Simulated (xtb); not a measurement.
# GFN0-xTB run of CH4OSi (SMILES O=C[SiH3])

Aim: the vertical singlet–triplet gap of CH4OSi at GFN0-xTB, from 2 runs. 

Program for the calculation: xtb 6.7.1 later snapshot.

15 further runs of the same task are left out: 15 set aside as unsound or not needed.

### 1 The system as given

CH4OSi: 7 atoms, total charge 0, spin state singlet. As SMILES, `O=C[SiH3]`. Geometry: relaxed at GFN2-xTB.

Bond lengths: O1–C2 1.204 Å, C2–Si3 1.923 Å, C2–H4 1.113 Å, Si3–H5 1.460 Å, Si3–H6 1.460 Å, Si3–H7 1.462 Å. Angles: O1–C2–Si3 122.9°, O1–C2–H4 118.8°, Si3–C2–H4 118.3°, C2–Si3–H5 107.3°, C2–Si3–H6 107.5°, C2–Si3–H7 106.9°, H5–Si3–H6 111.4°, H5–Si3–H7 111.7°, H6–Si3–H7 111.8°.

### 2 Energy and gradient at GFN0-xTB

The input, .CHRG:

```
0
```

The input, .UHF:

```
0
```

The input, input.xyz:

```xyz
7
start
O     -1.78947000    -0.93438000    -0.26369000
C     -0.61652000    -0.92940000     0.00891000
Si     0.45191000     0.66979000    -0.00395000
H     -0.12589000    -1.89060000     0.28195000
H      0.43226000     1.19443000    -1.36588000
H     -0.15285000     1.60798000     0.93642000
H      1.80057000     0.28217000     0.40623000
```

On the command line:

```sh
$ xtb --json --gfn 0 --grad -P 1 -- input.xyz > xtb.out
```

Standard output:

```text
* xtb version 6.7.1
[...]
          :  # basis functions                  26          :
[...]
          :  # electrons                        18          :
[...]
 Zeroth order Hamiltonian       ...        0 min,  0.000 sec ( 16.298%)
[...]
         ::                     SUMMARY                     ::
         :::::::::::::::::::::::::::::::::::::::::::::::::::::
         :: total energy              -9.416310404438 Eh    ::
         :: gradient norm              0.019269628445 Eh/a0 ::
         :: HOMO-LUMO gap              2.082084113021 eV    ::
         ::.................................................::
         :: H0 energy                 -9.427139255941 Eh    ::
         :: repulsion energy           0.092062149707 Eh    ::
         :: electrostat energy        -0.067500905870 Eh    ::
         :: -> Gsolv                   0.000000000000 Eh    ::
         ::    -> Gsasa                0.000000000000 Eh    ::
         ::    -> Gshift               0.000000000000 Eh    ::
         :: dispersion energy         -0.001163332305 Eh    ::
         :: short-range corr.         -0.012569060029 Eh    ::
         :: add. restraining           0.000000000000 Eh    ::
         :: total charge               0.000000000000 e     ::
         :::::::::::::::::::::::::::::::::::::::::::::::::::::
[...]
         9        2.0000           -0.3804342             -10.3521 (HOMO)
        10                         -0.3039190              -8.2701 (LUMO)
[...]
     #   Z          covCN         q      C6AA      α(0)
     1   8          0.859    -0.426    22.130     6.312
     2   6          2.647     0.028    28.903     8.767
     3  14          3.632     0.482   138.419    21.782
     4   1          0.921     0.113     1.671     2.022
     5   1          0.919    -0.058     4.283     3.237
     6   1          0.919    -0.057     4.264     3.230
     7   1          0.919    -0.083     5.007     3.500
[...]
     #   Z sym  total        # sym  WBO       # sym  WBO       # sym  WBO
 ---------------------------------------------------------------------------
     1   8      2.151 --     2      1.961     3      0.147
     2   6      3.796 --     1      1.961     4      0.923     3      0.882
     3  14      3.761 --     5      0.894     6      0.894     7      0.894
                             2      0.882     1      0.147
     4   1      1.010 --     2      0.923
     5   1      0.913 --     3      0.894
     6   1      0.913 --     3      0.894
     7   1      0.910 --     3      0.894
 ---------------------------------------------------------------------------
[...]
          | TOTAL ENERGY               -9.416310404438 Eh   |
          | GRADIENT NORM               0.019269628445 Eh/α |
          | HOMO-LUMO GAP               2.082084113021 eV   |
           -------------------------------------------------
[...]
```

Standard error:

```text
normal termination of xtb
```

Run time: 0.022 s. Hardware: 1 thread of Arm Neoverse V1, shared host.

### 3 The triplet at the same level

The input, xtb.inp:

```
$chrg 0
$spin 2
$end
```

The input, struc.xyz:

```xyz
7

O     -1.78947000    -0.93438000    -0.26369000
C     -0.61652000    -0.92940000     0.00891000
Si     0.45191000     0.66979000    -0.00395000
H     -0.12589000    -1.89060000     0.28195000
H      0.43226000     1.19443000    -1.36588000
H     -0.15285000     1.60798000     0.93642000
H      1.80057000     0.28217000     0.40623000
```

On the command line:

```sh
$ xtb struc.xyz --grad -I xtb.inp --gfn 0 > out.txt 2> xtb.err
```

Standard output, cut to the lines that bear on the results:

```text
* xtb version 6.7.1
[...]
          :  # basis functions                  26          :
[...]
          :  # electrons                        18          :
[...]
 Zeroth order Hamiltonian       ...        0 min,  0.000 sec ( 15.474%)
[...]
         ::                     SUMMARY                     ::
         :::::::::::::::::::::::::::::::::::::::::::::::::::::
         :: total energy              -9.339795221209 Eh    ::
         :: gradient norm              0.075826004622 Eh/a0 ::
         :: HOMO-LUMO gap              2.071686683624 eV    ::
         ::.................................................::
         :: H0 energy                 -9.350624072712 Eh    ::
         :: repulsion energy           0.092062149707 Eh    ::
         :: electrostat energy        -0.067500905870 Eh    ::
         :: -> Gsolv                   0.000000000000 Eh    ::
         ::    -> Gsasa                0.000000000000 Eh    ::
         ::    -> Gshift               0.000000000000 Eh    ::
         :: dispersion energy         -0.001163332305 Eh    ::
         :: short-range corr.         -0.012569060029 Eh    ::
         :: add. restraining           0.000000000000 Eh    ::
         :: total charge               0.000000000000 e     ::
         :::::::::::::::::::::::::::::::::::::::::::::::::::::
[...]
        10        1.0000           -0.3039190              -8.2701 (HOMO)
        11                         -0.2277860              -6.1984 (LUMO)
[...]
     #   Z sym  total        # sym  WBO       # sym  WBO       # sym  WBO
 ---------------------------------------------------------------------------
     1   8      2.143 --     2      1.834     3      0.230
     2   6      3.669 --     1      1.834     3      0.917     4      0.898
     3  14      3.849 --     2      0.917     7      0.891     6      0.884
                             5      0.884     1      0.230
     4   1      0.995 --     2      0.898
     5   1      0.913 --     3      0.884
     6   1      0.913 --     3      0.884
     7   1      0.911 --     3      0.891
 ---------------------------------------------------------------------------
[...]
          | TOTAL ENERGY               -9.339795221209 Eh   |
          | GRADIENT NORM               0.075826004622 Eh/α |
          | HOMO-LUMO GAP               2.071686683624 eV   |
           -------------------------------------------------
[...]
```

Standard error:

```text
normal termination of xtb
```

Run time: 0.022 s. Hardware: 1 thread of Arm Neoverse V1, shared host.

### 4 Summary of results

At GFN0-xTB:

| quantity | value |
| --- | --- |
| singlet: total energy | -9.41631 Eh |
| singlet: dipole moment | 1.50 D |
| singlet: HOMO energy | -10.35 eV |
| singlet: LUMO energy | -8.27 eV |
| singlet: HOMO–LUMO gap | 2.08 eV |
| singlet: dispersion energy | -3.05 kJ/mol |
| singlet: largest force on an atom | 0.716 eV/Å |
| singlet: mean polarisability (D4 model) | 48.8 bohr³ |
| triplet: total energy | -9.33980 Eh |
| triplet: dipole moment | 0.74 D |
| triplet: HOMO energy (partly filled) | -8.27 eV |
| triplet: LUMO energy | -6.20 eV |
| triplet: dispersion energy | -3.05 kJ/mol |
| triplet: largest force on an atom | 2.596 eV/Å |
| triplet: mean polarisability (D4 model) | 48.8 bohr³ |
| vertical energy of the triplet above the singlet | 2.082 eV |

**Reading.** The method runs without spin polarisation, so open shells lack the exchange term that lowers high spin: such gaps come out too high and can have the wrong sign. The largest force (singlet) is 0.72 eV/Å: the shape isn't a stationary point for this species at this level. At this shape the triplet lies 2.08 eV (201 kJ/mol) above the singlet.
